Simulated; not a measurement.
in.yaml

```yaml
crystal:
  periodic: [false, false, false]
  atoms:
    - {symbol: B, position_ang: [-2.972515, 0.000000, 0.000000]}
    - {symbol: H, position_ang: [-4.100161, 1.953139, 0.000000]}
    - {symbol: H, position_ang: [-4.100161, -1.953139, 0.000000]}
    - {symbol: H, position_ang: [0.404379, 0.000000, 0.000000]}
    - {symbol: F, position_ang: [2.105109, 0.000000, 0.000000]}
basis:
  gaussian: {orbitals: def2-SVP}
magnetization: {spin_polarized: true, initial_magnetization: 1}
correlation: {method: mp2, electrons: valence}
output: {forces: true}
```

```sh
$ dft run in.yaml --threads 1 --pin off --events-out ev --progress --plain --max-ram 2393MiB
```

(1) One thing in this input was set wrong on purpose, beside settings that are merely unusual. What is the gravest fault, and what does the program do?

Answers

(1) Coordinates in the wrong unit (values in bohr typed as Å, so distances are 1.89 times too long). How the run ends: converged.
```
426 factors; integrals over basis functions are off by at most 1.0e-3 eV
mean field evaluation 1: about -3401.8987 eV, gradient 2.5e1 eV
mean field evaluation 2: about -3401.9000 eV, gradient 2.5e1 eV
mean field evaluation 4: about -3406.9009 eV, gradient 4.9e0 eV
mean field evaluation 8: about -3408.2253 eV, gradient 1.3e0 eV
mean field evaluation 16: about -3409.8003 eV, gradient 3.5e-4 eV
mean field evaluation 32: about -3409.5169 eV, gradient 1.8e0 eV
mean field evaluation 64: about -3408.5483 eV, gradient 2.7e-4 eV
mean field evaluation 96: about -3408.3157 eV, gradient 5.8e-1 eV
mean field evaluation 128: about -3409.6522 eV, gradient 1.3e0 eV
mean field evaluation 160: about -3407.1008 eV, gradient 3.7e0 eV
mean field evaluation 192: about -3409.2016 eV, gradient 5.7e-1 eV
mean field evaluation 224: about -3408.9615 eV, gradient 9.2e-1 eV
mean field evaluation 256: about -3407.7462 eV, gradient 5.4e0 eV
mean field evaluation 288: about -3409.1296 eV, gradient 1.7e-5 eV
mean field evaluation 320: about -3407.8545 eV, gradient 2.2e0 eV
mean field -3409.80026503 eV, -125.3078484941 hartree, gradient 2.8e-6 eV, S^2 2.292820; 27 other end points of the search recorded, 0 dependent functions left out
2 core orbitals not correlated: weight in the atoms' cores, before any rotation towards them, 1.000 or more for the frozen orbitals, at most 0.000 for the correlated occupied ones
reference -3409.80026503 eV, -125.3078484941 hartree; 7, 6 occupied and 34, 35 virtual orbitals, 426 factors
second order -5.25150447 eV of doubles, -0.00000000 eV of singles
the calculation of the forces begins
Total energy: -3415.05176950 eV, -125.5008377237 hartree
Atom 0 at    -2.972515     0.000000     0.000000 Å, force    -1.291903     0.000000     0.000000 eV/Å
Atom 1 at    -4.100161     1.953139     0.000000 Å, force     0.650621    -0.962667    -0.000000 eV/Å
Atom 2 at    -4.100161    -1.953139     0.000000 Å, force     0.650621     0.962667     0.000000 eV/Å
Atom 3 at     0.404379     0.000000     0.000000 Å, force     2.450253     0.000000    -0.000000 eV/Å
Atom 4 at     2.105109     0.000000     0.000000 Å, force    -2.459592     0.000000     0.000000 eV/Å
Dipole moment:    -0.190848    -0.000000    -0.000000 e Å
```

Time and hardware: the MP2/def2-SVP run behind this (5 atoms in its input) took 0.96 s (wall time) on one thread of AMD EPYC 9R45. The host was shared with other jobs. The program was a development build.
